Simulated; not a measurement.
hydrogen fluoride, charge -1, doublet, at the geometry of the source list (a state made from the parent by changing its charge; the spin is typed, not shown lowest) (a gas-phase anion, which may not be bound at this level). Base run: CCSD(T)/6-31G* in the program.

The program was given this input:
Input:
```yaml
crystal:
  periodic: [false, false, false]
  atoms:
    - {symbol: F, position_ang: [0.46630000, 0.00000000, 0.00000000]}
    - {symbol: H, position_ang: [-0.46630000, 0.00000000, 0.00000000]}
basis:
  gaussian:
    orbitals: 6-31G*
total_charge: -1
magnetization: {spin_polarized: true, initial_magnetization: 1}
correlation: {method: ccsd_t}
```

Variants of this job, named by their change:

```csv
change,ΔE vs base (kcal/mol),MP2 correlation (Eh),CC correlation without the perturbative part (Eh),basis functions
base,0.000,-0.18048,-0.18375,17
method = rpa,…,-,-,17
method = bccd_t,-0.016,-0.18048,-0.18355,17
method = ccsd,0.95,-0.18048,-0.18375,17
electrons = all,…,…,…,17
"fitting = cc-pVTZ-JKFIT (mean field), cc-pVTZ-RIFIT (correlation)",-0.017,-0.18047,-0.18377,17
method = bccd,1.07,-0.18048,-0.18355,17
electrons = outside_noble_gas,0.000,-0.18048,-0.18375,17
diis_vectors = 2,0.000,-0.18048,-0.18375,17
reference functional = pbe0,0.203,-,-0.18541,17
```

**Question.** Fill in the missing entries.

**Answer.** 
- method = rpa, ΔE vs base (kcal/mol): -6.88
- electrons = all, ΔE vs base (kcal/mol): -1.11
- electrons = all, MP2 correlation (Eh): -0.18246
- electrons = all, CC correlation without the perturbative part (Eh): -0.18550

A gas-phase anion may not be bound at this level; its values then depend on the basis.
